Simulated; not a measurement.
C3H2O can be A, `C=C=C=O`, or B, `C1=COC=1`.

Isolated molecules relaxed with PBE0-D4/def2-TZVP; ΔE leaves out vibrations. CBS: MP2 limit from def2 TZ/QZ plus the TZ coupled-cluster correction, frozen cores. Functionals use def2-TZVPP.

Which isomer does CCSD(T)/CBS put lower? Give the gap. (An estimate is asked.)

Computed: A, by 524.0 kJ/mol.

Give E(B) − E(A) in kJ/mol with CCSD(T)/def2-TZVPP, r2SCAN-D4, PBE-D4, MP2/def2-TZVPP, CCSD(T)/def2-SVP, PBE0-D4, LDA (SPW92). (An estimate is asked.)

Computed: CCSD(T)/def2-TZVPP 528.1, r2SCAN-D4 531.2, PBE-D4 520.2, MP2/def2-TZVPP 520.0, CCSD(T)/def2-SVP 557.5, PBE0-D4 532.7, LDA (SPW92) 514.4. None reverses the order clearly.

Does the order hold for the free energy at 298.15 K (harmonic terms from PBE0-D4)? (Best estimate.)

Computed: Yes: G(B) − G(A) = +516.2 kJ/mol.

Largest T1 diagnostic: 0.021.

Leaving LDA and LC-ωPBE aside and taking each functional with its dispersion term where it has one, the values, not all of them listed here, spread over 46.9 kJ/mol, from revPBE-D4 to BHLYP-D4. LDA lies −6.5 kJ/mol from PBE without D4. At CCSD(T), def2-SVP lies +33.6 kJ/mol from the extrapolated value and def2-TZVPP +4.1 kJ/mol.

Wall-clock times of runs on species here (6 atoms): revPBE-D4/def2-TZVPP single point (2 runs), 0.95 to 1.1 s each; PBE0-D4/def2-TZVP vibrational analysis (2 runs), 38 s each. They ran on 2 threads of AMD EPYC 7R32 or Arm Neoverse V2. The hosts were shared, so the times are rough. The program was a development build.
